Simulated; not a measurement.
The input, for the program:

```yaml
crystal:
  periodic: [false, false, false]
  atoms:
    - {symbol: Mg, position_ang: [0.000000, 0.000000, 1.428326]}
    - {symbol: Mg, position_ang: [0.000000, 0.000000, -1.428326]}
    - {symbol: H, position_ang: [0.000000, 1.252270, 0.000000]}
    - {symbol: H, position_ang: [0.000000, -1.252270, 0.000000]}
basis:
  gaussian: {orbitals: cc-pVDZ}
magnetization: {spin_polarized: false, initial_magnetization: 2}
correlation: {method: fci, electrons: outside_noble_gas}
```

```sh
$ dft run in.yaml --threads 1 --pin off --events-out ev --progress --plain --max-ram 2393MiB
```

The program prints:

```
869 factors; integrals over basis functions are off by at most 2.1e-7 eV
mean field evaluation 1: about -10892.5454 eV, gradient 7.6e0 eV
mean field evaluation 2: about -10892.6304 eV, gradient 7.7e0 eV
mean field evaluation 4: about -10893.7399 eV, gradient 3.5e-1 eV
mean field evaluation 8: about -10893.7405 eV, gradient 7.2e-5 eV
mean field -10893.74048610 eV, -400.3375788218 hartree, gradient 3.2e-6 eV, S^2 2.000000; 0 other end points of the search recorded, 0 dependent functions left out
mean field evaluation 16: about -10892.5411 eV, gradient 7.0e0 eV
10 core orbitals not correlated: weight in the atoms' cores, before any rotation towards them, 1.000 or more for the frozen orbitals, at most 0.000 for the correlated occupied ones
reference -10893.74048610 eV, -400.3375788218 hartree; 4, 2 occupied and 32, 34 virtual orbitals, 869 factors
state -10895.82754917 eV, -400.4142769750 hartree
Total energy: -10895.82754917 eV, -400.4142769750 hartree
```

Natural occupations: 1.9545 1.9443 0.9920 0.9919 0.0233 0.0175 0.0154 0.0123 0.0100 0.0085 0.0048 0.0048 0.0037 0.0027 0.0024 0.0024 0.0020 0.0012 0.0008 0.0008 0.0007 0.0007 0.0006 0.0006.

Ran on 1 thread of Arm Neoverse V2, shared host: 58 s wall, 0.7 GiB peak host memory.
